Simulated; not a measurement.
The input, for the program:

```yaml
crystal:
  periodic: [false, false, false]
  atoms:
    - {symbol: Al, position_ang: [0.035572, -0.099368, 1.314200]}
    - {symbol: P, position_ang: [0.056378, 0.101792, -1.121922]}
    - {symbol: H, position_ang: [-1.211925, -0.903411, 0.557786]}
    - {symbol: H, position_ang: [-0.379300, 1.294008, 1.970397]}
    - {symbol: H, position_ang: [0.147375, -1.224328, -1.603666]}
    - {symbol: H, position_ang: [-1.240858, 0.365653, -1.627923]}
basis:
  gaussian: {orbitals: cc-pVDZ}
magnetization: {spin_polarized: false, initial_magnetization: 4}
correlation: {active_space: {ras: {orbitals: [4, 4, 38], electrons: 12, max_holes: 2, max_particles: 2}, fixed_orbitals: true}}
accuracy: high
scf: {lower_state_search: full}
```

```sh
$ dft run in.yaml --threads 1 --pin off --events-out ev --progress --plain --max-ram 2393MiB
```

Log:

```
1295 factors; integrals over basis functions are off by at most 3.2e-9 eV
mean field evaluation 1: about -15906.5470 eV, gradient 1.3e1 eV
mean field evaluation 2: about -15906.6083 eV, gradient 1.3e1 eV
mean field evaluation 4: about -15908.0592 eV, gradient 3.7e0 eV
mean field evaluation 8: about -15908.2284 eV, gradient 1.0e0 eV
mean field evaluation 16: about -15909.4367 eV, gradient 6.4e-4 eV
mean field evaluation 32: about -15908.7536 eV, gradient 3.0e0 eV
mean field evaluation 64: about -15908.9322 eV, gradient 4.2e0 eV
mean field evaluation 96: about -15908.4844 eV, gradient 3.9e0 eV
mean field evaluation 128: about -15853.1831 eV, gradient 1.5e2 eV
mean field evaluation 160: about -15909.1958 eV, gradient 6.7e-3 eV
mean field evaluation 192: about -15907.4550 eV, gradient 1.4e1 eV
mean field evaluation 224: about -15909.4588 eV, gradient 5.4e-5 eV
mean field -15909.45875108 eV, -584.6618252837 hartree, gradient 7.5e-8 eV, S^2 6.000000; 21 other end points of the search recorded, 0 dependent functions left out
reference -15909.45875108 eV, -584.6618252837 hartree; 18, 14 occupied and 38, 42 virtual orbitals, 1295 factors
state -15914.65457860 eV, -584.8527684231 hartree
Total energy: -15914.65457860 eV, -584.8527684231 hartree
```

Natural occupations: 1.9740 1.9622 1.9550 1.9447 1.0104 0.9929 0.9902 0.9834 0.0299 0.0224 0.0210 0.0129 0.0107 0.0095 0.0092 0.0089 0.0079 0.0063 0.0063 0.0057 0.0049 0.0039 0.0036 0.0033.

Ran on 1 thread of Arm Neoverse V2, shared host: 31 s wall, 0.25 GiB peak host memory.
